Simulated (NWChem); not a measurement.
# Spin states of trifluoromethane (CHF3)

```xyz
5

F      0.0778    -0.6307     1.0784
C     -0.3318     0.0262     0.0000
F      0.0778    -0.6307    -1.0784
F      0.2246     1.2314     0.0000
H     -1.4316     0.1128     0.0000
```
Charge 0, spin multiplicity 1.

The numbers come from NWChem runs, not from measurements. Structure: optimised with PBE0/def2-SVP, a minimum by its harmonic frequencies.

Basis set: def2-SVP. The gap is E(triplet) − E(singlet) at the geometry of the singlet, so a negative value puts the higher spin lower. Open shells are unrestricted, coupled cluster uses restricted open-shell references, and the singlet is the closed-shell solution. The triplet is the single determinant that the SCF runs reached, with unpaired electrons in orbitals of symmetry a' and a' (Cs labels); it need not be the lowest triplet, which in molecules with degenerate π orbitals can need several determinants.

```csv
method,vertical singlet-triplet gap (kcal/mol),relative cost,remark,difference from CCSD(T)
B3LYP,252.4,1,-,-11.5
HF,266.1,under 3,-,+2.2
B2PLYP,258.2,under 3,-,-5.7
MP2,265.0,under 3,-,+1.1
CCSD(T),263.9,10,large amplitudes,0.0
CR-CCSD(T),264.7,20,large amplitudes,+0.9
```

The values span 13.7 kcal/mol, from B3LYP (lowest) to HF (highest). The cost column gives rough processor time relative to B3LYP; each entry includes its own SCF.

The correlated methods keep 4 core orbitals frozen. B3LYP has NWChem's definition, with VWN1-RPA local correlation. The stability of the SCF solutions was not checked. Open-shell Hartree-Fock references start from PBE0 orbitals; any time given for them includes that run. No row is a measurement; the coupled-cluster row has its own basis-set and correlation limits.
